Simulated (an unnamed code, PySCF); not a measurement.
Pair of molecules: C2H4 (SMILES C=C) (first 6 atoms) with CH2O (SMILES C=O); geometry from B3LYP-D3(BJ)/def2-TZVP, rigid monomers moved along the line of their centres of mass till C2···C7 is 2.96 Å.
(charge 0, multiplicity 1):
```xyz
10

C     -0.64136    -0.46970     0.31486
C      0.20910     0.54510     0.24642
H     -0.35364    -1.42339     0.74033
H     -1.65579    -0.38898    -0.05692
H     -0.07440     1.49796    -0.18426
H      1.22467     0.46002     0.61345
C     -0.18254     0.20853     3.16047
O      0.70978    -0.50571     3.52516
H     -0.02547     1.27997     2.93315
H     -1.21821    -0.15938     3.03263
```

Quantity: the interaction energy.

Interaction energies are E(AB) − E(A) − E(B) at the monomers' geometry in the complex; basis-set methods are counterpoise corrected.

Frozen-core correlation. CBS: X⁻³ extrapolation of the correlation energy, Hartree–Fock from the larger set.

Run with the unnamed code (Gaussian orbitals); PySCF for the dispersion terms. Values without a source in brackets are computed.

Costs are ratios of core time to PBE/def2-TZVPPD (roughly 8 s), for whole runs (searches for the state included, and forces where a run took them) on one shared machine, so rough; each difference counts from -0.89 kcal/mol (MP2/CBS(aug-cc-pVDZ, aug-cc-pVTZ) + ΔCCSD(T)/aug-cc-pVDZ, a level with limits of its own).

```json
[
 {"level": "PBE/def2-TZVPPD", "basis functions": "253", "cost": "×1", "difference (kcal/mol)": "0.53"},
 {"level": "PBE-D3(BJ)/def2-TZVPPD", "basis functions": "253", "cost": "×1", "difference (kcal/mol)": "-1.00"},
 {"level": "B3LYP/def2-TZVPPD", "basis functions": "253", "cost": "×1", "difference (kcal/mol)": "1.98"},
 {"level": "B3LYP-D3(BJ)/def2-TZVPPD", "basis functions": "253", "cost": "×1", "difference (kcal/mol)": "-0.47"},
 {"level": "PBE0/def2-TZVPPD", "basis functions": "253", "cost": "×1", "difference (kcal/mol)": "0.70"},
 {"level": "PBE0-D3(BJ)/def2-TZVPPD", "basis functions": "253", "cost": "×1", "difference (kcal/mol)": "-0.69"},
 {"level": "MP2/aug-cc-pVTZ", "basis functions": "322", "cost": "×1", "difference (kcal/mol)": "-0.16"},
 {"level": "r2SCAN/def2-TZVPPD", "basis functions": "253", "cost": "×2", "difference (kcal/mol)": "-0.51"},
 {"level": "r2SCAN-D3(BJ)/def2-TZVPPD", "basis functions": "253", "cost": "×2", "difference (kcal/mol)": "-1.03"},
 {"level": "wB97X-V/def2-TZVPPD", "basis functions": "253", "cost": "×2", "difference (kcal/mol)": "-0.01"},
 {"level": "wB97M-V/def2-TZVPPD", "basis functions": "253", "cost": "×3", "difference (kcal/mol)": "-0.20"},
 {"level": "CCSD(T)/aug-cc-pVDZ", "basis functions": "146", "cost": "×9", "difference (kcal/mol)": "0.90"}
]
```

The unnamed code is a quantum-chemistry and plane-wave program.
